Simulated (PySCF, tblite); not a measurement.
# C₃H₉Ga: bond homolysis

What do calculations give for the bond homolysis of C₃H₉Ga (`[CH3][Ga]([CH3])[CH3]`)?

Computed with tblite 0.8.0 and PySCF 2.14.0 and routines of our own; the level stands in each step. Atoms count from 0.

## Step 1: The system as given

13 atoms, charge 0, multiplicity 1; geometry from: start built from the parent or by distance geometry.

## Step 2: Relaxing the molecule with GFN2-xTB

Job settings and geometry (Å):

```
{"job": {"kind": "relax", "xc": "GFN2-xTB", "basis": "xTB"}, "charge": 0, "multiplicity": 1}
C     -0.589900     1.584100     0.261100
Ga     0.104600    -0.422000     0.140800
C      2.063700    -0.366100     0.244300
C     -1.359600    -1.383400    -0.252100
H     -0.224900     2.188700    -0.584200
H     -0.259200     2.139000     1.164900
H     -1.705500     1.602200     0.163500
H      2.198000     0.531200    -0.422800
H      2.823100    -1.143700     0.096900
H      2.158100     0.000100     1.298500
H     -1.649000    -1.137000    -1.283500
H     -1.325700    -2.505300    -0.154300
H     -2.242500    -1.086900     0.412800
```

Run with:

```sh
$ OMP_NUM_THREADS=1 python redox_run.py task.json out
```

One launch serves the whole session: the jobs run in the order shown.

Log:

```text
step      E/eV     max force
  0    -329.75939    5.620
  1    -330.20525    1.481
  2    -330.29274    0.925
  3    -330.37226    0.682
  4    -330.41280    0.608
  5    -330.47070    0.808
  6    -330.51126    0.693
  7    -330.54533    0.428
  8    -330.57089    0.348
  9    -330.58831    0.324
 10    -330.60091    0.264
 11    -330.61041    0.209
 12    -330.61435    0.157
 13    -330.61669    0.152
 14    -330.62005    0.159
 15    -330.62545    0.251
 16    -330.63387    0.325
 17    -330.64504    0.386
 18    -330.65780    0.386
 19    -330.66861    0.240
 20    -330.67579    0.190
 21    -330.68175    0.179
 22    -330.68774    0.235
 23    -330.69405    0.253
 24    -330.70065    0.239
 25    -330.70739    0.273
 26    -330.71461    0.211
 27    -330.72172    0.193
 28    -330.72666    0.151
 29    -330.72892    0.132
 30    -330.72959    0.076
 31    -330.73037    0.077
 32    -330.73080    0.054
 33    -330.73129    0.051
 34    -330.73152    0.051
 35    -330.73208    0.059
 36    -330.73250    0.052
 37    -330.73282    0.041
 38    -330.73300    0.035
 39    -330.73314    0.025
 40    -330.73323    0.023
 41    -330.73329    0.022
 42    -330.73336    0.028
 43    -330.73349    0.034
 44    -330.73370    0.037
 45    -330.73398    0.044
 46    -330.73422    0.038
 47    -330.73437    0.030
 48    -330.73448    0.027
 49    -330.73458    0.020
 50    -330.73463    0.014
 51    -330.73465    0.008
```

Hardware: 1 thread of Arm Neoverse V1, shared host.

Step by step: (not every step is listed)

| step | energy from step 0 (eV) | largest force (eV/Å) |
| --- | --- | --- |
| 0 | 0.0000 | 5.6198 |
| 1 | -0.4459 | 1.4809 |
| 2 | -0.5333 | 0.9250 |
| 3 | -0.6129 | 0.6818 |
| 4 | -0.6534 | 0.6083 |
| 5 | -0.7113 | 0.8085 |
| 6 | -0.7519 | 0.6926 |
| 7 | -0.7859 | 0.4284 |
| 8 | -0.8115 | 0.3475 |
| 11 | -0.8510 | 0.2090 |
| 14 | -0.8607 | 0.1588 |
| 17 | -0.8856 | 0.3861 |
| 20 | -0.9164 | 0.1897 |
| 23 | -0.9347 | 0.2527 |
| 26 | -0.9552 | 0.2114 |
| 29 | -0.9695 | 0.1324 |
| 32 | -0.9714 | 0.0540 |
| 35 | -0.9727 | 0.0592 |
| 38 | -0.9736 | 0.0347 |
| 41 | -0.9739 | 0.0217 |
| 44 | -0.9743 | 0.0365 |
| 46 | -0.9748 | 0.0377 |
| 47 | -0.9750 | 0.0299 |
| 48 | -0.9751 | 0.0266 |
| 49 | -0.9752 | 0.0195 |
| 50 | -0.9752 | 0.0139 |
| 51 | -0.9753 | 0.0081 |

Close pairs (by a distance rule), those that changed most:

| bond | before (Å) | after (Å) | change (Å) |
| --- | --- | --- | --- |
| Ga1–C3 | 1.795 | 2.047 | +0.252 |
| Ga1–C2 | 1.963 | 2.047 | +0.084 |
| C0–Ga1 | 2.126 | 2.047 | -0.079 |
| C3–H12 | 1.144 | 1.094 | -0.051 |
| C3–H11 | 1.127 | 1.093 | -0.033 |
| C2–H7 | 1.126 | 1.094 | -0.032 |
| C0–H6 | 1.120 | 1.093 | -0.027 |
| C2–H9 | 1.120 | 1.094 | -0.026 |

The end geometry stands in the next job.

## Step 3: Harmonic vibrations with GFN2-xTB

Job settings and geometry (Å):

```
{"job": {"kind": "ir", "xc": "GFN2-xTB", "basis": "xTB"}, "charge": 0, "multiplicity": 1}
C     -0.681306     1.907290     0.257507
Ga    -0.005686    -0.017449     0.084017
C      1.999896    -0.380940     0.272071
C     -1.324356    -1.540390    -0.278827
H     -0.301204     2.530570    -0.557383
H     -0.340289     2.360966     1.192905
H     -1.773233     1.959597     0.235566
H      2.578230     0.278404    -0.381491
H      2.256183    -1.413783     0.021864
H      2.334384    -0.191988     1.296582
H     -1.711419    -1.486791    -1.300781
H     -0.855683    -2.519897    -0.150850
H     -2.184293    -1.484617     0.394772
```

Log:

```text
mode    cm-1     km/mol
  1     -39.4      0.01
  2     -20.0      0.02
  3      29.8      0.00
  4     118.2      2.88
  5     123.1      2.96
  6     125.6      0.51
  7     439.3      0.07
  8     509.6     68.56
  9     512.3     76.51
 10     545.4      4.04
 11     554.1      0.41
 12     557.9      0.23
 13     625.1    195.50
 14     648.8    167.56
 15     654.3    146.23
 16    1261.9      1.87
 17    1264.0      1.43
 18    1278.4      0.02
 19    1445.5      0.02
 20    1447.7      0.67
 21    1451.4      0.61
 22    1454.6      1.36
 23    1456.3      0.58
 24    1458.8      0.75
 25    2931.5      1.90
 26    2931.9      0.84
 27    2935.1      2.19
 28    2935.2    106.92
 29    2937.5      0.65
 30    2940.6      3.15
 31    2942.7      6.12
 32    2945.9     83.35
 33    2947.5     81.89
ZPE 265.988  H(298)-E 292.893  G(298)-E 177.416 kJ/mol  S 387.31 J/(mol K)
```

Which atoms move in the most intense modes:

| cm⁻¹ | km/mol | atoms |
| --- | --- | --- |
| 510 | 68.6 | C0 36 %, C2 24 %, Ga1 23 % |
| 512 | 76.5 | C3 38 %, Ga1 24 %, C2 17 % |
| 625 | 195.5 | H10 14 %, H9 14 %, H4 13 %, H7 11 % |
| 649 | 167.6 | H11 31 %, H12 15 %, C3 13 %, H8 13 % |
| 654 | 146.2 | H6 27 %, H8 18 %, C0 12 %, H5 11 % |
| 2935 | 106.9 | H10 24 %, H9 23 %, H4 22 % |
| 2946 | 83.3 | H6 48 %, H7 13 %, H12 10 % |
| 2948 | 81.9 | H8 54 %, H11 25 % |

## Step 4: Geometry optimisation at PBE0-D3(BJ)/def2-SVP

Settings changed since step 3:

```diff
@@ -1,2 +1,2 @@
-{"job": {"kind": "ir", "xc": "GFN2-xTB", "basis": "xTB"}, "charge": 0, "multiplicity": 1}
+{"job": {"xc": "PBE0", "basis": "def2-SVP", "d3": "d3bj", "grid": 1, "kind": "geom"}, "charge": 0, "multiplicity": 1}
 C     -0.681306     1.907290     0.257507
```

Log:

```text
step   0  E = -2043.85738055  max force = 0.019567
step   1  E = -2043.85952653  max force = 0.009671
step   2  E = -2043.86095989  max force = 0.004636
step   3  E = -2043.86172491  max force = 0.000865
step   4  E = -2043.86173117  max force = 0.000272
optimisation converged
```

It took 28 s on 1 thread of Arm Neoverse V1, shared host.

Relaxation path:

| step | energy from step 0 (eV) | largest force component (eV/Å) |
| --- | --- | --- |
| 0 | 0.0000 | 1.0062 |
| 1 | -0.0584 | 0.4973 |
| 2 | -0.0974 | 0.2384 |
| 3 | -0.1182 | 0.0445 |
| 4 | -0.1184 | 0.0140 |

Distances of close pairs at the start and the end, largest changes first:

| bond | before (Å) | after (Å) | change (Å) |
| --- | --- | --- | --- |
| Ga1–C3 | 2.047 | 1.975 | -0.072 |
| Ga1–C2 | 2.047 | 1.976 | -0.071 |
| C0–Ga1 | 2.047 | 1.977 | -0.071 |
| C3–H10 | 1.094 | 1.104 | +0.010 |
| C2–H9 | 1.094 | 1.103 | +0.009 |
| C0–H4 | 1.094 | 1.103 | +0.009 |
| C0–H5 | 1.094 | 1.103 | +0.009 |
| C2–H7 | 1.094 | 1.102 | +0.008 |

The end geometry stands in the next job.

| at the end point | value |
| --- | --- |
| point group (found at 0.08 Å tolerance) | C1 |
| rotational constants (GHz, main isotopes) | 5.003, 4.818, 2.572 |
| dipole moment (D) | 0.03 |

## Step 5: Harmonic vibrations (C3H9Ga): PBE0-D3(BJ)/def2-SVP

Job settings and geometry (Å):

```
{"job": {"xc": "PBE0", "basis": "def2-SVP", "d3": "d3bj", "grid": 2, "kind": "hessian"}, "charge": 0, "multiplicity": 1}
C     -1.303185     1.451182     0.112012
Ga     0.005402    -0.030063     0.087182
C      1.915639     0.400143     0.352702
C     -0.608943    -1.882886    -0.210483
H     -1.109176     2.140832    -0.726847
H     -1.196008     2.046085     1.034162
H     -2.345572     1.108040     0.039086
H      2.226767     1.226908    -0.306239
H      2.578305    -0.459399     0.174051
H      2.077772     0.744667     1.388270
H     -0.947350    -1.992565    -1.255278
H      0.175842    -2.631573    -0.028523
H     -1.477501    -2.117548     0.425819
```

Log:

```text
coarse grid: 45208 points
cycle   1  E = -2043.7744281042  dE = -5.947e-01  |g| = 6.554e-01  |ddm| = 3.386e+00
cycle   2  E = -2043.7409059874  dE =  3.352e-02  |g| = 7.930e-01  |ddm| = 1.178e+00
cycle   3  E = -2043.8615295681  dE = -1.206e-01  |g| = 3.760e-02  |ddm| = 6.369e-01
cycle   4  E = -2043.8616884831  dE = -1.589e-04  |g| = 1.431e-02  |ddm| = 3.699e-02
cycle   5  E = -2043.8617311117  dE = -4.263e-05  |g| = 4.375e-04  |ddm| = 1.481e-02
cycle   6  E = -2043.8617311603  dE = -4.869e-08  |g| = 1.389e-04  |ddm| = 6.538e-04
final grid: 95264 points
cycle   7  E = -2043.8617313977  dE = -1.266e-08  |g| = 9.208e-05  |ddm| = 6.008e-04
cycle   8  E = -2043.8617313988  dE = -1.064e-09  |g| = 8.210e-05  |ddm| = 2.127e-04
cycle   9  E = -2043.8617314004  dE = -1.547e-09  |g| = 2.079e-05  |ddm| = 9.411e-05
cycle  10  E = -2043.8617314004  dE = -5.002e-11  |g| = 1.061e-06  |ddm| = 1.187e-05
converged SCF energy = -2043.8617314004

mode    cm-1
  1     -32.0
  2     -19.7
  3      19.7
  4     149.9
  5     153.4
  6     154.9
  7     526.1
  8     575.1
  9     580.7
 10     591.9
 11     614.1
 12     647.6
 13     733.2
 14     760.9
 15     770.6
 16    1210.5
 17    1211.2
 18    1215.4
 19    1419.5
 20    1422.8
 21    1423.5
 22    1427.3
 23    1430.9
 24    1436.3
 25    3046.5
 26    3046.8
 27    3048.3
 28    3139.3
 29    3139.9
 30    3141.6
 31    3167.4
 32    3167.8
 33    3169.5
ZPE 278.697  H(298)-E 304.254  G(298)-E 191.049 kJ/mol  S 379.69 J/(mol K)
```

It took 4.3 min on 1 thread of Arm Neoverse V1, shared host; peak memory 1.7 GiB.

Zero-point energy 278.70 kJ/mol (xTB gave 265.99). The log holds an imaginary mode, so this geometry is no minimum and the value is not that of one.

## Step 6: Single point (C₃H₉Ga): M06-2X/def2-TZVP

Geometry: PBE0-D3(BJ)/def2-SVP.

Settings changed since step 5:

```diff
@@ -1,2 +1,2 @@
-{"job": {"xc": "PBE0", "basis": "def2-SVP", "d3": "d3bj", "grid": 2, "kind": "hessian"}, "charge": 0, "multiplicity": 1}
+{"job": {"kind": "sp", "xc": "M06-2X", "basis": "def2-TZVP", "grid": 3}, "charge": 0, "multiplicity": 1}
 C     -1.303185     1.451182     0.112012
```

Log:

```text
coarse grid: 45208 points
cycle   1  E = -2044.5038227395  dE = -4.920e-01  |g| = 5.902e-01  |ddm| = 2.477e+00
cycle   2  E = -2044.5114543752  dE = -7.632e-03  |g| = 6.077e-01  |ddm| = 7.542e-01
cycle   3  E = -2044.5639054952  dE = -5.245e-02  |g| = 3.864e-02  |ddm| = 3.412e-01
cycle   4  E = -2044.5640081493  dE = -1.027e-04  |g| = 2.327e-02  |ddm| = 3.841e-02
cycle   5  E = -2044.5641109996  dE = -1.029e-04  |g| = 1.233e-03  |ddm| = 1.692e-02
cycle   6  E = -2044.5641114105  dE = -4.108e-07  |g| = 1.625e-04  |ddm| = 2.229e-03
final grid: 151536 points
cycle   7  E = -2044.5657050521  dE = -5.596e-06  |g| = 2.190e-03  |ddm| = 1.357e-02
cycle   8  E = -2044.5657051363  dE = -8.416e-08  |g| = 2.340e-03  |ddm| = 2.875e-03
cycle   9  E = -2044.5657059680  dE = -8.318e-07  |g| = 1.498e-04  |ddm| = 1.253e-03
cycle  10  E = -2044.5657059713  dE = -3.216e-09  |g| = 8.435e-05  |ddm| = 1.576e-04
converged SCF energy = -2044.5657059713
```

It took 18 s on 1 thread of Arm Neoverse V1, shared host; peak memory 0.88 GiB.

## Step 7: Optimising the geometry with GFN2-xTB

This step treats C₃H₈Ga radical, labelled `[CH2][Ga]([CH3])[CH3]` (the label fixes atoms and charge, not where charge and spin sit).

Job settings and geometry (Å):

```
{"job": {"kind": "relax", "xc": "GFN2-xTB", "basis": "xTB"}, "charge": 0, "multiplicity": 2}
C     -1.286900     1.445100     0.106700
Ga    -0.005300    -0.021400     0.064200
C      1.933100     0.392500     0.355900
C     -0.611400    -1.868300    -0.231100
H     -1.199200     2.042200     1.045500
H     -2.356600     1.106300     0.030300
H      2.227200     1.232700    -0.317200
H      2.589800    -0.450400     0.179100
H      2.086800     0.737800     1.387000
H     -0.956700    -1.995200    -1.250000
H      0.168900    -2.635500    -0.035400
H     -1.486000    -2.124300     0.425700
```

Log:

```text
step      E/eV     max force
  0    -314.28682    1.644
  1    -314.36520    0.686
  2    -314.38708    0.387
  3    -314.40141    0.420
  4    -314.43822    0.533
  5    -314.46174    0.576
  6    -314.47870    0.459
  7    -314.49388    0.340
  8    -314.50187    0.279
  9    -314.50688    0.281
 10    -314.51066    0.201
 11    -314.51314    0.160
 12    -314.51530    0.105
 13    -314.51674    0.124
 14    -314.51817    0.125
 15    -314.51964    0.117
 16    -314.52089    0.098
 17    -314.52181    0.071
 18    -314.52263    0.074
 19    -314.52359    0.102
 20    -314.52455    0.100
 21    -314.52517    0.069
 22    -314.52556    0.061
 23    -314.52599    0.068
 24    -314.52665    0.097
 25    -314.52770    0.100
 26    -314.52855    0.073
 27    -314.52910    0.065
 28    -314.52958    0.055
 29    -314.53013    0.060
 30    -314.53055    0.047
 31    -314.53078    0.041
 32    -314.53092    0.033
 33    -314.53104    0.032
 34    -314.53120    0.035
 35    -314.53142    0.044
 36    -314.53165    0.040
 37    -314.53185    0.040
 38    -314.53200    0.036
 39    -314.53211    0.026
 40    -314.53220    0.028
 41    -314.53228    0.029
 42    -314.53239    0.042
 43    -314.53257    0.053
 44    -314.53285    0.067
 45    -314.53328    0.095
 46    -314.53391    0.099
 47    -314.53474    0.071
 48    -314.53555    0.053
 49    -314.53602    0.056
 50    -314.53609    0.125
 51    -314.53626    0.044
 52    -314.53643    0.073
 53    -314.53644    0.055
 54    -314.53658    0.014
 55    -314.53664    0.024
 56    -314.53667    0.017
 57    -314.53670    0.015
 58    -314.53672    0.020
 59    -314.53678    0.030
 60    -314.53684    0.031
 61    -314.53690    0.020
 62    -314.53693    0.013
 63    -314.53695    0.012
 64    -314.53698    0.017
 65    -314.53702    0.022
 66    -314.53708    0.022
 67    -314.53714    0.023
 68    -314.53720    0.025
 69    -314.53728    0.025
 70    -314.53738    0.025
 71    -314.53748    0.025
 72    -314.53754    0.018
 73    -314.53758    0.024
 74    -314.53762    0.030
 75    -314.53768    0.040
 76    -314.53775    0.021
 77    -314.53780    0.023
 78    -314.53783    0.011
 79    -314.53784    0.013
 80    -314.53785    0.011
 81    -314.53786    0.012
 82    -314.53788    0.008
 83    -314.50345    0.805
 84    -314.52661    0.429
 85    -314.53510    0.255
 86    -314.53609    0.181
 87    -314.53713    0.059
 88    -314.53718    0.044
 89    -314.53724    0.007
```

Along the way: (not every step is listed) (the energy doesn't fall at every step)

| step | energy from step 0 (eV) | largest force (eV/Å) |
| --- | --- | --- |
| 0 | 0.0000 | 1.6440 |
| 1 | -0.0784 | 0.6856 |
| 2 | -0.1003 | 0.3865 |
| 3 | -0.1146 | 0.4202 |
| 4 | -0.1514 | 0.5325 |
| 5 | -0.1749 | 0.5764 |
| 6 | -0.1919 | 0.4586 |
| 7 | -0.2071 | 0.3397 |
| 8 | -0.2151 | 0.2795 |
| 15 | -0.2328 | 0.1173 |
| 22 | -0.2387 | 0.0608 |
| 29 | -0.2433 | 0.0604 |
| 36 | -0.2448 | 0.0402 |
| 43 | -0.2458 | 0.0531 |
| 50 | -0.2493 | 0.1250 |
| 57 | -0.2499 | 0.0151 |
| 64 | -0.2502 | 0.0172 |
| 71 | -0.2507 | 0.0249 |
| 78 | -0.2510 | 0.0112 |
| 84 | -0.2398 | 0.4287 |
| 85 | -0.2483 | 0.2553 |
| 86 | -0.2493 | 0.1809 |
| 87 | -0.2503 | 0.0592 |
| 88 | -0.2504 | 0.0439 |
| 89 | -0.2504 | 0.0068 |

Distances of close pairs at the start and the end, largest changes first:

| bond | before (Å) | after (Å) | change (Å) |
| --- | --- | --- | --- |
| Ga1–C3 | 1.966 | 2.037 | +0.071 |
| C0–Ga1 | 1.948 | 1.987 | +0.039 |
| C0–H5 | 1.125 | 1.086 | -0.038 |
| Ga1–C2 | 2.003 | 2.037 | +0.034 |
| C0–H4 | 1.116 | 1.086 | -0.030 |
| C3–H11 | 1.123 | 1.094 | -0.029 |
| C2–H6 | 1.116 | 1.094 | -0.022 |
| C3–H10 | 1.112 | 1.094 | -0.018 |

The end geometry stands in the next job.

## Step 8: Harmonic vibrations with GFN2-xTB

Job settings and geometry (Å):

```
{"job": {"kind": "ir", "xc": "GFN2-xTB", "basis": "xTB"}, "charge": 0, "multiplicity": 2}
C     -1.366254     1.336993     0.384575
Ga     0.001463    -0.087542     0.164033
C      1.957473     0.430781     0.398827
C     -0.638027    -1.966734    -0.294331
H     -1.130575     2.374608     0.603691
H     -2.435988     1.168995     0.298295
H      2.291917     1.071857    -0.422077
H      2.609921    -0.446245     0.425750
H      2.101459     0.991757     1.326872
H     -0.983368    -2.020397    -1.330993
H      0.157310    -2.706806    -0.169799
H     -1.478323    -2.258494     0.342320
```

Log:

```text
mode    cm-1     km/mol
  1     -52.3      0.00
  2     -33.4      0.02
  3     115.7      0.04
  4     119.3      2.15
  5     123.6      2.54
  6     131.5      0.30
  7     332.8     80.31
  8     458.0      1.38
  9     489.3     14.86
 10     524.5     87.50
 11     560.4     75.49
 12     563.8      1.70
 13     613.5    140.43
 14     622.5    113.39
 15     656.6    161.67
 16    1263.3      1.86
 17    1271.7      0.63
 18    1345.1     10.89
 19    1443.2      0.72
 20    1445.3      0.40
 21    1450.6      1.49
 22    1454.3      0.02
 23    2934.3     10.48
 24    2935.3     36.10
 25    2935.3     17.67
 26    2940.0     14.58
 27    2942.5     20.49
 28    2944.7     67.37
 29    2975.9     24.75
 30    3009.6     51.95
ZPE 231.407  H(298)-E 258.131  G(298)-E 142.678 kJ/mol  S 387.23 J/(mol K)
```

The strongest bands and the atoms that carry them (share of the mass-weighted mode):

| cm⁻¹ | km/mol | atoms |
| --- | --- | --- |
| 333 | 80.3 | H4 39 %, H5 38 %, C0 23 % |
| 524 | 87.5 | C2 29 %, C3 29 %, Ga1 25 % |
| 560 | 75.5 | C0 61 %, Ga1 20 % |
| 614 | 140.4 | H9 22 %, H6 21 %, H8 15 %, H11 14 % |
| 622 | 113.4 | H10 18 %, H7 18 % |
| 657 | 161.7 | H7 24 %, H10 23 %, H11 12 %, H8 11 % |
| 2945 | 67.4 | H7 48 %, H10 31 % |
| 3010 | 52.0 | H5 46 %, H4 44 % |

## Step 9: Geometry optimisation at PBE0-D3(BJ)/def2-SVP

This step treats C₃H₈Ga radical, labelled `[CH2][Ga]([CH3])[CH3]` (the label fixes atoms and charge, not where charge and spin sit).

Settings changed since step 8:

```diff
@@ -1,2 +1,2 @@
-{"job": {"kind": "ir", "xc": "GFN2-xTB", "basis": "xTB"}, "charge": 0, "multiplicity": 2}
+{"job": {"xc": "PBE0", "basis": "def2-SVP", "d3": "d3bj", "grid": 1, "kind": "geom"}, "charge": 0, "multiplicity": 2}
 C     -1.366254     1.336993     0.384575
```

Log:

```text
step   0  E = -2043.19436591  max force = 0.017470
step   1  E = -2043.19590946  max force = 0.008372
step   2  E = -2043.19708423  max force = 0.004743
step   3  E = -2043.19751109  max force = 0.001627
step   4  E = -2043.19756773  max force = 0.000744
step   5  E = -2043.19757568  max force = 0.000167
optimisation converged
```

Run time: 48 s. Hardware: 1 thread of Arm Neoverse V1, shared host.

Relaxation path:

| step | energy from step 0 (eV) | largest force component (eV/Å) |
| --- | --- | --- |
| 0 | 0.0000 | 0.8983 |
| 1 | -0.0420 | 0.4305 |
| 2 | -0.0740 | 0.2439 |
| 3 | -0.0856 | 0.0837 |
| 4 | -0.0871 | 0.0383 |
| 5 | -0.0873 | 0.0086 |

Distances of close pairs at the start and the end, largest changes first:

| bond | before (Å) | after (Å) | change (Å) |
| --- | --- | --- | --- |
| Ga1–C3 | 2.037 | 1.972 | -0.066 |
| Ga1–C2 | 2.037 | 1.971 | -0.066 |
| C0–Ga1 | 1.987 | 1.948 | -0.039 |
| C0–H5 | 1.086 | 1.098 | +0.012 |
| C0–H4 | 1.086 | 1.098 | +0.012 |
| C3–H9 | 1.094 | 1.103 | +0.009 |
| C2–H6 | 1.094 | 1.103 | +0.009 |
| C2–H8 | 1.094 | 1.102 | +0.008 |

The final coordinates are the input of the step that follows.

| at the end point | value |
| --- | --- |
| rotational constants (GHz, main isotopes) | 5.416, 4.867, 2.648 |
| dipole moment (D) | 0.15 |
| ⟨S²⟩ | 0.754 |

## Step 10: Harmonic vibrations (C3H8Ga radical): PBE0-D3(BJ)/def2-SVP

Job settings and geometry (Å):

```
{"job": {"xc": "PBE0", "basis": "def2-SVP", "d3": "d3bj", "grid": 2, "kind": "hessian"}, "charge": 0, "multiplicity": 2}
C     -1.684133     0.897830     0.253109
Ga    -0.023141    -0.116646     0.165206
C      1.670694     0.839294     0.487509
C     -0.101417    -2.038435    -0.268054
H     -1.725976     1.974493     0.465419
H     -2.677152     0.456414     0.095240
H      1.872310     1.536940    -0.342801
H      2.529882     0.158094     0.573906
H      1.611213     1.447219     1.404501
H     -0.353849    -2.172452    -1.333576
H      0.857946    -2.544118    -0.083727
H     -0.886193    -2.549475     0.311846
```

Log:

```text
coarse grid: 42736 points
cycle   1  E = -2043.1267385533  dE = -5.972e-01  |g| = 4.268e-01  |ddm| = 2.352e+00
cycle   2  E = -2043.0996636220  dE =  2.707e-02  |g| = 5.170e-01  |ddm| = 7.403e-01
cycle   3  E = -2043.1972789433  dE = -9.762e-02  |g| = 2.495e-02  |ddm| = 4.095e-01
cycle   4  E = -2043.1974549548  dE = -1.760e-04  |g| = 1.511e-02  |ddm| = 3.534e-02
cycle   5  E = -2043.1975704317  dE = -1.155e-04  |g| = 1.637e-03  |ddm| = 1.570e-02
cycle   6  E = -2043.1975748971  dE = -4.465e-06  |g| = 7.937e-04  |ddm| = 4.349e-03
final grid: 89896 points
cycle   7  E = -2043.1975946207  dE = -5.277e-07  |g| = 5.717e-04  |ddm| = 1.999e-03
cycle   8  E = -2043.1975946779  dE = -5.720e-08  |g| = 6.426e-04  |ddm| = 1.404e-03
cycle   9  E = -2043.1975948764  dE = -1.985e-07  |g| = 1.122e-04  |ddm| = 6.610e-04
cycle  10  E = -2043.1975948862  dE = -9.800e-09  |g| = 4.730e-05  |ddm| = 1.612e-04
cycle  11  E = -2043.1975948896  dE = -3.361e-09  |g| = 1.124e-05  |ddm| = 1.483e-04
cycle  12  E = -2043.1975948896  dE = -5.684e-11  |g| = 1.533e-06  |ddm| = 1.234e-05
converged SCF energy = -2043.1975948896

mode    cm-1
  1     -41.4
  2     -28.5
  3     152.5
  4     155.0
  5     160.3
  6     195.3
  7     540.3
  8     584.6
  9     598.7
 10     605.9
 11     623.9
 12     625.5
 13     709.5
 14     743.2
 15     764.2
 16    1213.6
 17    1216.4
 18    1365.6
 19    1420.6
 20    1427.9
 21    1428.3
 22    1432.7
 23    3049.6
 24    3050.3
 25    3123.9
 26    3144.4
 27    3145.3
 28    3168.7
 29    3169.2
 30    3228.1
ZPE 245.911  H(298)-E 270.368  G(298)-E 159.456 kJ/mol  S 372.00 J/(mol K)
```

Wall time 7.2 min (1 thread of Arm Neoverse V1, shared host); peak memory 1.9 GiB.

Zero-point energy 245.91 kJ/mol (xTB gave 231.41). The log holds an imaginary mode, so this geometry is no minimum and the value is not that of one.

(Part 1 of 3 ends here.)
